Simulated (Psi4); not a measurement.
**C3H8O2 (dimethoxymethane): SVWN5/cc-pVDZ**

What is the energy change on altering one bond length of C3H8O2 (dimethoxymethane) at SVWN5/cc-pVDZ? 

The results are computed with Psi4 1.11.

## Step 1: Starting point

C3H8O2 has 13 atoms, charge 0, and is taken as a singlet. As SMILES, `COCOC`. The shape is that of a PBE0-D4/def2-TZVP optimisation.

Bond lengths: C1–O2 1.409 Å, O2–C3 1.392 Å, C3–O4 1.392 Å, O4–C5 1.409 Å, C1–H6 1.090 Å, C1–H7 1.098 Å, C1–H8 1.095 Å, C3–H9 1.098 Å, C3–H10 1.098 Å, C5–H11 1.090 Å, C5–H12 1.098 Å, C5–H13 1.095 Å. Some angles: C1–O2–C3 113.2°, O2–C3–O4 113.9°, C3–O4–C5 113.2°, O2–C1–H6 107.2°, O2–C1–H7 110.9°, O2–C1–H8 111.8°, O2–C3–H9 110.9°, O2–C3–H10 105.4°, O4–C3–H9 105.4°, O4–C3–H10 110.9°.

## Step 2: A single-point energy at SVWN5/cc-pVDZ

File calc.in:

```
memory 1600 mb

molecule {
  0 1
  C
  O 1 1.408772
  C 2 1.39163 1 113.20389
  O 3 1.391676 2 113.88931 1 67.392
  C 4 1.408785 3 113.2049 2 67.39331
  H 1 1.089638 2 107.15955 3 177.58451
  H 1 1.098243 6 109.02826 2 120.1526
  H 1 1.094533 6 109.31576 7 118.56858
  H 3 1.097633 2 110.85912 1 -51.31553
  H 3 1.09761 9 110.43136 4 -119.80319
  H 5 1.089603 4 107.16446 3 177.56447
  H 5 1.098207 11 109.03057 4 120.15706
  H 5 1.094538 11 109.31407 12 118.57224
  symmetry c1
  no_reorient
  no_com
}

set globals {
  basis cc-pVDZ
  reference rks
  puream true
  e_convergence 1e-09
  d_convergence 1e-08
  scf_type pk
  dft_radial_points 99
  dft_spherical_points 590
}

e_tot, wfn = energy("scf", dft_functional={"name": "SVWN5", "x_functionals": {"LDA_X": {}}, "c_functionals": {"LDA_C_VWN": {}}}, return_wfn=True)
```

On the command line:

```sh
$ psi4 -i calc.in -o calc.out -n 1
```

calc.out:

```text
Psi4 1.11 release

   => Loading Basis Set <=

    Name: CC-PVDZ
    Role: ORBITAL
    Keyword: BASIS

         ---------------------------------------------------------
                                   SCF
                              RKS Reference
                        1 Threads,   1525 MiB Core
         ---------------------------------------------------------

  ==> Geometry <==

    Molecular point group: c1
    Full point group: C1

    Geometry (in Angstrom), charge = 0, multiplicity = 1:

       Center              X                  Y                   Z               Mass
    ------------   -----------------  -----------------  -----------------  -----------------
         C           -0.698119737494     0.941295513768    -1.495988055984    12.000000000000
         O           -0.698119737494     0.941295513768    -0.087216055984    15.994914619570
         C           -0.698119737494    -0.337763574888     0.461092164476    12.000000000000
[... 9 lines of this table left out ...]
         H            1.819587958627     0.504613679475     0.564036278677     1.007825032230

  Running in c1 symmetry.

  Rotational constants: A =      0.34952  B =      0.10947  C =      0.10293 [cm^-1]
  Rotational constants: A =  10478.37644  B =   3281.95851  C =   3085.74518 [MHz]
  Nuclear repulsion =  199.378650787730436

[... 121 lines left out ...]
                        Total Energy        Delta E     RMS |[F,P]|
[... 2 lines left out ...]
   @RKS iter   1:  -266.91306059477245   -1.32942e-02   8.31061e-03 ADIIS/DIIS
[... 1 line left out ...]
   @RKS iter   3:  -267.34196996828729   -8.90137e-01   1.56568e-03 ADIIS/DIIS
[... 1 line left out ...]
   @RKS iter   5:  -267.35380542871917   -3.32359e-03   1.06916e-04 ADIIS/DIIS
[... 1 line left out ...]
   @RKS iter   7:  -267.35386665755925   -1.39248e-06   5.77523e-06 DIIS
[... 1 line left out ...]
   @RKS iter   9:  -267.35386685715764   -2.77798e-08   2.08366e-07 DIIS
[... 1 line left out ...]
   @RKS iter  11:  -267.35386685741747   -8.92442e-12   4.08424e-08 DIIS
[... 1 line left out ...]
  Energy and wave function converged.
[... 27 lines left out ...]
    Final Occupation by Irrep:
              A
    DOCC [    21 ]
    NA   [    21 ]
    NB   [    21 ]

  @RKS Final Energy:  -267.35386685742503

   => Energetics <=

    Nuclear Repulsion Energy =            199.3786507877304359
    One-Electron Energy =                -761.5199613286713429
    Two-Electron Energy =                 329.0045872965688432
    DFT Exchange-Correlation Energy =     -34.2171436130529329
    Empirical Dispersion Energy =           0.0000000000000000
    VV10 Nonlocal Energy =                  0.0000000000000000
    Total Energy =                       -267.3538668574250323

Computation Completed

Properties will be evaluated at   0.000000,   0.000000,   0.000000 [a0]

Properties computed using the SCF density matrix

 Multipole Moments:

 ------------------------------------------------------------------------------------
     Multipole            Electronic (a.u.)      Nuclear  (a.u.)        Total (a.u.)
 ------------------------------------------------------------------------------------

 L = 1.  Multiply by 2.5417464519 to convert [e a0] to [Debye]
 Dipole X            :         -1.0447842            1.1251313            0.0803471
 Dipole Y            :         -0.5054144            0.5443288            0.0389144
 Dipole Z            :          0.6902094           -0.7432791           -0.0530697
 Magnitude           :                                                    0.1038575

 ------------------------------------------------------------------------------------

	total time  =         40 seconds =       0.67 minutes

    Psi4 run time: 0:00:39.70
```

It took 41 s on 1 thread of AMD EPYC 7R43 (Zen 3), shared host; peak memory 0.59 GiB.

## Step 3: The distorted shape: energy and forces at SVWN5/cc-pVDZ

File c3h8o2.xyz:

```xyz
13
C3H8O2
C     -2.278119    -1.190327     1.304081
O     -0.991519    -0.656327     1.093981
C     -0.442319    -1.015827    -0.133119
O     -1.099619    -0.463327    -1.228319
C     -0.957319     0.935673    -1.313319
H     -2.593319    -0.886427     2.301881
H     -2.261219    -2.287227     1.252481
H     -2.997219    -0.817427     0.567981
H     -0.491919    -2.102427    -0.280219
H      1.856200    -0.280600    -0.049300
H     -1.467919     1.256273    -2.220919
H      0.101581     1.219373    -1.378919
H     -1.401319     1.441573    -0.450219
```

File run.py:

```python
import psi4

psi4.set_memory(1600000000)
psi4.set_num_threads(1)
psi4.core.set_output_file('run.log', False)

with open('c3h8o2.xyz') as f:
    atoms = ''.join(f.readlines()[2:])
geom = psi4.geometry('0 1\n' + atoms + 'symmetry c1\nno_reorient\nno_com')

psi4.set_options({
    'basis': 'cc-pVDZ',
    'puream': True,
    'e_convergence': 1e-09,
    'd_convergence': 1e-08,
    'scf_type': 'pk',
    'dft_radial_points': 99,
    'dft_spherical_points': 590,
})

energy_value, wavefunction = psi4.gradient("scf", dft_functional={"name": "SVWN5", "x_functionals": {"LDA_X": {}}, "c_functionals": {"LDA_C_VWN": {}}}, return_wfn=True)
print('gradient / Eh bohr^-1')
print(energy_value.np.round(6))
print(f'energy = {wavefunction.energy():.10f} Eh')
```

On the command line:

```sh
$ python run.py
```

run.log, shortened:

```text
[...]
  Running in c1 symmetry.
[...]
   @RKS iter   1:  -266.54518512389416    1.26384e-01   9.17531e-03 ADIIS/DIIS
[...]
   @RKS iter  13:  -267.20766032373723   -6.69843e-10   1.89216e-07 DIIS
[...]
  -Total Gradient:
     Atom            X                  Y                   Z
    ------   -----------------  -----------------  -----------------
       1       -0.010878874449    -0.000456117713     0.004262646146
       2       -0.027153627462    -0.008890018332     0.020203166329
       3        0.028615477488    -0.022719609569    -0.004611650545
[... 9 lines of this table left out ...]
      13        0.004026644342    -0.005139825075    -0.011003807291
[...]
```

On the terminal:

```text
gradient / Eh bohr^-1
[[-1.0879e-02 -4.5600e-04  4.2630e-03]
 [-2.7154e-02 -8.8900e-03  2.0203e-02]
 [ 2.8615e-02 -2.2720e-02 -4.6120e-03]
 [-3.6406e-02  6.3820e-03 -2.1860e-02]
 [ 8.0800e-03  4.3320e-03  6.0000e-05]
 [ 2.5610e-03 -3.6750e-03 -1.1707e-02]
 [ 4.8400e-04  1.3011e-02  7.5200e-04]
 [ 8.1320e-03 -4.5540e-03  9.7360e-03]
 [-1.2097e-02  1.2316e-02  2.2080e-03]
 [ 4.0765e-02  1.1177e-02  2.7290e-03]
 [ 6.8330e-03 -2.8600e-03  1.0398e-02]
 [-1.2960e-02  1.0730e-03 -1.1670e-03]
 [ 4.0270e-03 -5.1400e-03 -1.1004e-02]]
energy = -267.2076603242 Eh
```

It took 73 s on 1 thread of AMD EPYC 7R43 (Zen 3), shared host; peak memory 0.6 GiB.

## Step 4: Outcome

At SVWN5/cc-pVDZ:

```
                                                          quantity          value
                                         first shape: total energy  -267.35387 Eh
                                        first shape: dipole moment         0.26 D
                                          first shape: HOMO energy       -6.03 eV
                                          first shape: LUMO energy        1.03 eV
                                        first shape: HOMO–LUMO gap        7.05 eV
                                     distorted shape: total energy  -267.20766 Eh
                                    distorted shape: dipole moment         2.62 D
                                      distorted shape: HOMO energy       -5.62 eV
                                      distorted shape: LUMO energy       -3.32 eV
                                    distorted shape: HOMO–LUMO gap        2.30 eV
                         distorted shape: largest force on an atom     2.208 eV/Å
energy change with the C3–H10 bond stretched from 1.098 to 2.415 Å       3.978 eV
```

**Reading.** One bond (distorted shape) is far stretched, which a spin-restricted single reference describes badly; a broken-symmetry solution may lie lower. With the C3–H10 bond stretched from 1.098 to 2.415 Å the energy rises by 3.98 eV (92 kcal/mol). The first shape isn't relaxed at this level, so the change isn't measured from a minimum. A restricted reference can't describe the breaking bond well at this length.
